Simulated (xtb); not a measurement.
**C3H6N (SMILES [CH2]CN=C) at 4 levels**

Wanted: a comparison of 4 runs (GFN-FF, GFN2-xTB, GFN0-xTB, GFN1-xTB) of C3H6N. 

The results are computed with xtb 6.7.1.

1 further run of the same task is left out (set aside as unsound or not needed).

## 1. The structure to begin with

The species is C3H6N (10 atoms), meant as a doublet with charge 0. As SMILES, `[CH2]CN=C`. The shape is that of a GFN2-xTB optimisation.

Bond lengths: C1–C2 1.472 Å, C2–N3 1.452 Å, N3–C4 1.251 Å, C1–H5 1.071 Å, C1–H6 1.074 Å, C2–H7 1.105 Å, C2–H8 1.091 Å, C4–H9 1.080 Å, C4–H10 1.096 Å. Some angles: C1–C2–N3 108.5°, C2–N3–C4 120.6°, C1–C2–H7 110.2°, C1–C2–H8 111.2°, N3–C2–H7 110.2°, N3–C2–H8 107.0°, C2–C1–H5 121.1°, C2–C1–H6 118.9°, N3–C4–H9 118.2°, N3–C4–H10 125.0°.

## 2. Energy and forces at GFN-FF (run 1)

File coord:

```
$coord angs
    -0.7770900     1.2922700    -0.3092500  C
     0.2938300     0.3563400    -0.6878500  C
    -0.0788600    -0.9742800    -0.2404000  N
     0.3431400    -1.4221500     0.8484700  C
    -1.4952100     1.6308700    -1.0287800  H
    -0.9872300     1.4458500     0.7325100  H
     1.2485900     0.6618900    -0.2233700  H
     0.4108800     0.3071200    -1.7718900  H
     0.0067200    -2.3994000     1.1633100  H
     1.0352200    -0.8985400     1.5172400  H
$end
```

Started as:

```console
$ xtb -c 0 -u 1 --grad --gfnff -v --json -- coord > xtb.out 2> xtb.err
```

Standard output:

```text
* xtb version 6.7.1
[...]
         ::                     SUMMARY                     ::
         :::::::::::::::::::::::::::::::::::::::::::::::::::::
         :: total energy              -1.608141793132 Eh    ::
         :: gradient norm              0.058399349278 Eh/a0 ::
         ::.................................................::
         :: bond energy               -1.670543639331 Eh    ::
         :: angle energy               0.001559887111 Eh    ::
         :: torsion energy             0.001676146036 Eh    ::
         :: repulsion energy           0.082291115043 Eh    ::
         :: electrostat energy        -0.019304658647 Eh    ::
         :: dispersion energy         -0.003627120964 Eh    ::
         :: HB energy                 -0.000000001354 Eh    ::
         :: XB energy                  0.000000000000 Eh    ::
         :: bonded atm energy         -0.000193521025 Eh    ::
         :: external energy            0.000000000000 Eh    ::
         :: add. restraining           0.000000000000 Eh    ::
         :: total charge              -0.000000000000 e     ::
[...]
molecular dipole:
                 x           y           z       tot (Debye)
 q only:        0.148       0.406       0.211       1.221
           -------------------------------------------------
          | TOTAL ENERGY               -1.608141793132 Eh   |
          | GRADIENT NORM               0.058399349278 Eh/α |
           -------------------------------------------------
########################################################################
[WARNING] Runtime exception occurred
-1- gfnff_setup: Could not read topology file.
########################################################################
[...]
```

Standard error:

```text
normal termination of xtb
```

Run time: 0.021 s. Hardware: 1 thread of Intel Xeon Platinum 8559C (Emerald Rapids), shared host.

## 3. Energy and gradient at GFN2-xTB (run 2)

File struc.xyz:

```xyz
10

C     -0.77709000     1.29227000    -0.30925000
C      0.29383000     0.35634000    -0.68785000
N     -0.07886000    -0.97428000    -0.24040000
C      0.34314000    -1.42215000     0.84847000
H     -1.49521000     1.63087000    -1.02878000
H     -0.98723000     1.44585000     0.73251000
H      1.24859000     0.66189000    -0.22337000
H      0.41088000     0.30712000    -1.77189000
H      0.00672000    -2.39940000     1.16331000
H      1.03522000    -0.89854000     1.51724000
```

Started as:

```console
$ xtb struc.xyz --gfn 2 -u 1 --json --grad > xtb.out
```

Standard output (excerpt; [...] marks lines left out):

```text
* xtb version 6.7.1
[...]
          :  # basis functions                  22          :
[...]
          :  # electrons                        23          :
[...]
          :  Hamiltonian                  GFN2-xTB          :
[...]
          :  net charge                          0          :
          :  unpaired electrons                  1          :
[...]
   *** convergence criteria satisfied after 10 iterations ***
[...]
         ::                     SUMMARY                     ::
         :::::::::::::::::::::::::::::::::::::::::::::::::::::
         :: total energy             -12.274662020797 Eh    ::
         :: gradient norm              0.000416418967 Eh/a0 ::
         :: HOMO-LUMO gap              2.209582280648 eV    ::
         ::.................................................::
         :: SCC energy               -12.458091878065 Eh    ::
         :: -> isotropic ES            0.006470686952 Eh    ::
         :: -> anisotropic ES          0.002509732302 Eh    ::
         :: -> anisotropic XC          0.016586722749 Eh    ::
         :: -> dispersion             -0.004340409447 Eh    ::
         :: repulsion energy           0.183429857268 Eh    ::
         :: add. restraining           0.000000000000 Eh    ::
         :: total charge               0.000000000000 e     ::
         :::::::::::::::::::::::::::::::::::::::::::::::::::::
[...]
        12        1.0000           -0.3229604              -8.7882 (HOMO)
        13                         -0.2417598              -6.5786 (LUMO)
[...]
molecular dipole:
                 x           y           z       tot (Debye)
 q only:        0.175       0.091       0.101
   full:        0.378       0.155       0.398       1.449
molecular quadrupole (traceless):
[...]
          | TOTAL ENERGY              -12.274662020797 Eh   |
          | GRADIENT NORM               0.000416418967 Eh/α |
          | HOMO-LUMO GAP               2.209582280648 eV   |
           -------------------------------------------------
[...]
```

Standard error:

```text
normal termination of xtb
```

It took 0.03 s on 1 thread of Intel Xeon Platinum 8559C (Emerald Rapids), shared host.

Run 3 isn't shown in full; the table further down has it.

## 4. Energy and gradient at GFN1-xTB (run 4)

File xcontrol:

```
$chrg 0
$spin 1
$end
```

File start.xyz:

```xyz
10
start
C     -0.777090     1.292270    -0.309250
C      0.293830     0.356340    -0.687850
N     -0.078860    -0.974280    -0.240400
C      0.343140    -1.422150     0.848470
H     -1.495210     1.630870    -1.028780
H     -0.987230     1.445850     0.732510
H      1.248590     0.661890    -0.223370
H      0.410880     0.307120    -1.771890
H      0.006720    -2.399400     1.163310
H      1.035220    -0.898540     1.517240
```

Started as:

```console
$ xtb start.xyz --json --input xcontrol --gfn 1 --grad -P 1 | tee start.out
```

Standard output:

```text
* xtb version 6.7.1
[...]
          :  # basis functions                  28          :
[...]
          :  # electrons                        23          :
[...]
          :  Hamiltonian                  GFN1-xTB          :
[...]
          :  net charge                          0          :
          :  unpaired electrons                  1          :
[...]
   *** convergence criteria satisfied after 9 iterations ***
[...]
         ::                     SUMMARY                     ::
         :::::::::::::::::::::::::::::::::::::::::::::::::::::
         :: total energy             -12.638175411309 Eh    ::
         :: gradient norm              0.021573470116 Eh/a0 ::
         :: HOMO-LUMO gap              2.364310916709 eV    ::
         ::.................................................::
         :: SCC energy               -12.813145341392 Eh    ::
         :: -> electrostatic           0.013008035679 Eh    ::
         :: repulsion energy           0.177645834548 Eh    ::
         :: dispersion energy         -0.002675904465 Eh    ::
         :: halogen bond corr.         0.000000000000 Eh    ::
         :: add. restraining           0.000000000000 Eh    ::
         :: total charge              -0.000000000000 e     ::
         :::::::::::::::::::::::::::::::::::::::::::::::::::::
[...]
        12        1.0000           -0.3512578              -9.5582 (HOMO)
        13                         -0.2643710              -7.1939 (LUMO)
[...]
     #   Z sym  total        # sym  WBO       # sym  WBO       # sym  WBO
 ---------------------------------------------------------------------------
     1   6 C    3.228 --     2 C    1.073     6 H    0.988     5 H    0.988
     2   6 C    3.972 --     1 C    1.073     8 H    0.973     7 H    0.947
                             3 N    0.943
     3   7 N    3.060 --     4 C    1.963     2 C    0.943
     4   6 C    3.971 --     3 N    1.963     9 H    0.972    10 H    0.961
     5   1 H    1.004 --     1 C    0.988
     6   1 H    1.006 --     1 C    0.988
     7   1 H    1.011 --     2 C    0.947
     8   1 H    1.022 --     2 C    0.973
     9   1 H    1.024 --     4 C    0.972
    10   1 H    1.004 --     4 C    0.961
 ---------------------------------------------------------------------------
[...]
          | TOTAL ENERGY              -12.638175411309 Eh   |
          | GRADIENT NORM               0.021573470116 Eh/α |
          | HOMO-LUMO GAP               2.364310916709 eV   |
           -------------------------------------------------
[...]
```

Standard error:

```text
normal termination of xtb
```

Run time: 0.03 s. Hardware: 1 thread of Intel Xeon Platinum 8559C (Emerald Rapids), shared host.

## 5. Overview of the runs

| run | level | energy (Eh) | dipole moment (D) | dispersion energy (kJ/mol) | largest force (eV/Å) | wall time |
| --- | --- | --- | --- | --- | --- | --- |
| 1 | GFN-FF | -1.608142 | 1.22 | -9.52 | 1.943 | 0.021 s |
| 2 | GFN2-xTB | -12.274662 | 1.45 | -11.40 | 0.012 | 0.03 s |
| 3 | GFN0-xTB | -12.542645 | 2.35 | -5.41 | 0.735 | 0.03 s |
| 4 | GFN1-xTB | -12.638175 | 1.78 | -7.03 | 0.729 | 0.03 s |

## 6. Outcome

```
                          quantity         value
               run 4: total energy  -12.63818 Eh
              run 4: dipole moment        1.78 D
run 4: HOMO energy (partly filled)      -9.56 eV
                run 4: LUMO energy      -7.19 eV
          run 4: dispersion energy  -7.03 kJ/mol
   run 4: largest force on an atom    0.729 eV/Å
```

In words: The dipole moment (its size) runs from 1.22 D (GFN-FF) to 2.35 D (GFN0-xTB). Force-field and semi-empirical energies have zeros of their own, so their totals don't compare. All runs together took 0.11 s, the longest 0.03 s.
